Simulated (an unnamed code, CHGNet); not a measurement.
Elastic constant C66 (GPa) of solids drawn from the class of elemental solids other than molecular ones, at two levels: the machine-learned potential CHGNet 0.3.0 (trained on PBE and PBE+U data), and r²SCAN (plane waves, PAW; the unnamed code).

```tsv
solid	CHGNet 0.3.0	r²SCAN
hcp Os	42.0	273
hcp Zn	13.6	88.6
hcp Mg	11.7	23.1
hcp Y	5.92	?
hcp Zr	6.94	44.1
hcp Tl	2.95	1.73
```

Question: Estimate the withheld r²SCAN value from the other rows.

Answer: One way: carry over the typical ratio. The ratios r²SCAN / CHGNet 0.3.0 of the other rows, in order: 0.586, 1.974, 6.354, 6.500, 6.515; median 6.354. hcp Y: 5.92 × 6.354 = 37.6 GPa; the run gives 23.9 GPa. The ratios spread from 0.586 to 6.515, so such an estimate is rough.

Over all 6 rows r²SCAN is the larger in 5.

The unnamed code's runs of these crystals have no spin polarisation. A magnetic state wasn't tried for hcp Y with meta-GGA or hybrid levels, which favour moments.

Spin–orbit coupling is left out, also for the solids with elements from indium on (hcp Os, hcp Tl); its size isn't shown.

Each level is taken at its own relaxed cell. The unnamed code's density-functional and Hartree–Fock values are scalar-relativistic unless marked +SOC, with PAW data made under PBE.
